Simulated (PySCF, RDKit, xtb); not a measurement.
**Solving C2H2P−, step by step**

Given the formula C2H2P− (charge -1) and nothing else, which arrangement of the atoms is the most stable in the gas at 298.15 K, and what are its properties?

Plan: many cheap relaxations first (GFN2-xTB), then density-functional screening, relaxation at PBE0-D4/def2-SVPD, vibrations and a final energy. The numbers are computed, not measured.

19 further runs of the same task are left out: 3 for a faulty analytic Hessian, 1 that didn't finish, 15 set aside as unsound or not needed.

### 1 Candidates

All bonding patterns within simple valence rules are listed by program: one Lewis structure each, at most two rings and one unusual centre or charged pair. O–O, O–halogen and N–halogen bonds and N–N–N chains are not drawn. That gives 13 candidates.

```csv
label,SMILES,spin
c040,C=C=[P-],singlet
c071,[C]=C[PH-],singlet
c211,[C-]1=C[P@H]1,singlet
c262,[C-]#CP,singlet
c368,C#C[PH-],singlet
c421,[CH]C=[P-],singlet
c573,[C-]1=[C-][PH2+]1,singlet
c663,[C]=C[PH-],triplet
c732,C1=C[P-]1,singlet
c742,[C-]1=PC1,singlet
c818,[C-]#P=C,singlet
c935,[CH]C=[P-],triplet
c998,C#P=[CH-],singlet
```

Candidates are built by distance geometry, with a force field where one applies, in up to four conformers (letters a to d). 5 starts with atoms placed at random are added, to find patterns that the rules miss.

### 2 Search with GFN2-xTB

All 20 starts are relaxed the same way. One of them, c818a (enumerated, embedded by distance geometry and MMFF94), in full:

The input, start.xyz:

```xyz
5
c818a
C     -1.967865     0.174489     3.418481
C     -1.377122    -0.911525     1.078898
P     -2.505123    -1.207115     2.294915
H     -1.647663    -0.218399     0.235744
H     -0.446528    -1.374166     1.114040
```

Launch:

```
xtb start.xyz --gfn 2 --opt --chrg -1
```

What it wrote, shortened:

```text
* xtb version 6.7.1
[...]
          :  # basis functions                  20          :
[...]
          :  # electrons                        16          :
[...]
          :  Hamiltonian                  GFN2-xTB          :
[...]
          :  net charge                         -1          :
          :  unpaired electrons                  0          :
[...]
   *** convergence criteria satisfied after 18 iterations ***
[...]
   *** GEOMETRY OPTIMIZATION CONVERGED AFTER 14 ITERATIONS ***
[...]
   *** convergence criteria satisfied after 3 iterations ***
[...]
         ::                     SUMMARY                     ::
         :::::::::::::::::::::::::::::::::::::::::::::::::::::
         :: total energy              -7.884364458141 Eh    ::
         :: gradient norm              0.000358324007 Eh/a0 ::
         :: HOMO-LUMO gap              2.367797268270 eV    ::
         ::.................................................::
         :: SCC energy                -7.968296008280 Eh    ::
         :: -> isotropic ES            0.111594039275 Eh    ::
         :: -> anisotropic ES          0.001095434069 Eh    ::
         :: -> anisotropic XC          0.004394882650 Eh    ::
         :: -> dispersion             -0.002841096168 Eh    ::
         :: repulsion energy           0.083931550139 Eh    ::
         :: add. restraining           0.000000000000 Eh    ::
         :: total charge              -1.000000000000 e     ::
         :::::::::::::::::::::::::::::::::::::::::::::::::::::
[...]
         8        2.0000           -0.1351914              -3.6787 (HOMO)
         9                         -0.0481765              -1.3109 (LUMO)
[...]
     #   Z          covCN         q      C6AA      α(0)
     1   6 C        1.905    -0.175    36.132     9.708
     2   6 C        3.749     0.028    20.168     6.405
     3  15 P        1.854    -0.702   219.433    27.984
     4   1 H        0.924    -0.075     4.775     3.417
     5   1 H        0.924    -0.075     4.772     3.416
[...]
     #   Z sym  total        # sym  WBO       # sym  WBO       # sym  WBO
 ---------------------------------------------------------------------------
     1   6 C    3.034 --     3 P    2.007     2 C    1.017
     2   6 C    3.924 --     1 C    1.017     3 P    0.987     5 H    0.960
                             4 H    0.960
     3  15 P    3.052 --     1 C    2.007     2 C    0.987
     4   1 H    0.994 --     2 C    0.960
     5   1 H    0.994 --     2 C    0.960
 ---------------------------------------------------------------------------
[...]
molecular dipole:
                 x           y           z       tot (Debye)
 q only:        4.419       1.999      -4.238
   full:        4.545       1.705      -4.829      17.404
molecular quadrupole (traceless):
[...]
          | TOTAL ENERGY               -7.884364458141 Eh   |
          | GRADIENT NORM               0.000358324007 Eh/α |
          | HOMO-LUMO GAP               2.367797268270 eV   |
           -------------------------------------------------
[...]
```

### 3 Distinct minima at GFN2-xTB

20 of the 20 relaxations converged; 10 ended on a minimum already found. 10 distinct structures remain:

```csv
label,start,SMILES after,spin,energy (kcal/mol),note
c040a,drawn,C=C=[P-],singlet,0.0,
c073,random and drawn,C#C[PH-],singlet,8.7,
c818a,drawn,[C-]1=PC1,singlet,24.9,bonds changed
c667,random and drawn,[C-]1=C[P@H]1,singlet,26.1,
c421a,drawn,C1=C[P-]1,singlet,33.7,bonds changed
c275,random and drawn,[C-]#CP,singlet,35.7,
c071a,drawn,[C]=C[PH-],singlet,54.4,
c935b,drawn,[CH]C=[P-],triplet,60.6,
c573a,drawn,[C-]1=[C-][PH2+]1,singlet,65.2,
c663a,drawn,[C]=C[PH-],triplet,84.5,
```

GFN2-xTB has no spin polarisation, so it can't rank spin states and is rough for open shells.

### 4 Screening with a density functional

A choice of the minima (the low ones first, few conformers of a pattern, up to a cap) and the lowest that fell apart get a single point at r2SCAN-D4/def2-SVPD on the tight-binding geometry, and one at HF/STO-3G for comparison. The lowest singlets are also tried as triplets at the same geometry (label ending in t). The first, c040a:

The input, mol.xyz:

```xyz
5

C     -1.740445    -1.284292     1.826679
C     -1.439613    -0.062375     1.428975
P     -1.076355     1.414846     0.937776
H     -1.012427    -1.924114     2.310620
H     -2.732229    -1.699880     1.694186
```

The input, run.py:

```python
from pyscf import gto, dft

molecule = gto.Mole()
molecule.atom = 'mol.xyz'
molecule.charge = -1
molecule.max_memory = 3720
molecule.basis = 'def2-svpd'
molecule.verbose = 3
molecule.build()

ks = dft.RKS(molecule, xc='r2scan')
ks = ks.density_fit(auxbasis='def2-universal-jkfit')
ks.disp = 'd4'
ks.conv_tol = 1e-09
ks.grids.level = 3
ks.max_cycle = 100
ks.kernel()
if not ks.converged:
    ks = ks.newton().run(ks.mo_coeff, ks.mo_occ)

energy = ks.e_tot
print(f'total energy: {energy:.8f} hartree')
```

Launch:

```
OMP_NUM_THREADS=2 python run.py
```

What it wrote:

```text
converged SCF energy = -418.490867017156
total energy: -418.49086702 hartree
```

Wall time 6.6 s (2 threads of AMD EPYC 7R43 (Zen 3), shared host); peak memory 0.36 GiB.

Relative energies in kcal/mol, each column from its lowest structure that stays in one piece:

```csv
label,SMILES,spin,GFN2-xTB,HF/STO-3G,r2SCAN-D4/def2-SVPD
c040a,C=C=[P-],singlet,0.0,6.0,0.0
c073,C#C[PH-],singlet,8.7,0.0,14.0
c275,[C-]#CP,singlet,35.7,8.6,28.7
c667,[C-]1=C[P@H]1,singlet,26.1,19.3,32.7
c818a,[C-]1=PC1,singlet,24.9,26.8,34.1
c040at,C=C=[P-],triplet,–,–,42.2
c421a,C1=C[P-]1,singlet,33.7,58.7,51.0
c935b,[CH]C=[P-],triplet,60.6,29.1,55.0
c073t,C#C[PH-],triplet,–,–,84.3
c275t,[C-]#CP,triplet,–,–,121.8
```

[end of part 1 of 2]
